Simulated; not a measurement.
The input, for the program:

```yaml
crystal:
  periodic: [false, false, false]
  atoms:
    - {symbol: Sb, position_ang: [0.000000, -0.013638, 0.000000]}
    - {symbol: H, position_ang: [0.000000, 0.823741, -1.468803]}
    - {symbol: H, position_ang: [0.000000, 0.823741, 1.468803]}
basis:
  gaussian: {orbitals: def2-TZVP}
total_charge: 1
correlation: {method: fic_mrcisd_q, electrons: valence, active_space: {window: {electrons: 2, orbitals: 2}, states: [{multiplicity: 2, weights: [-1, 1]}]}}
scf: {lower_state_search: light}
```

```sh
$ dft run in.yaml --threads 1 --pin off --events-out ev --progress --plain --max-ram 2393MiB
```

Q: One thing in this input was set wrong on purpose, beside settings that are merely unusual. What is the gravest fault, and what does the program do?

A: Impossible set of states or weights. How the run ends: refused.
```
Error: set 0 asks for 2 states and needs as many positive weights; it has [-1.0, 1.0]
```

Run time: the run behind this (3 atoms in its input) lasted 0.03 s of wall time on one thread of Arm Neoverse V2. The host was shared, so the time is rough. The program was a development build.
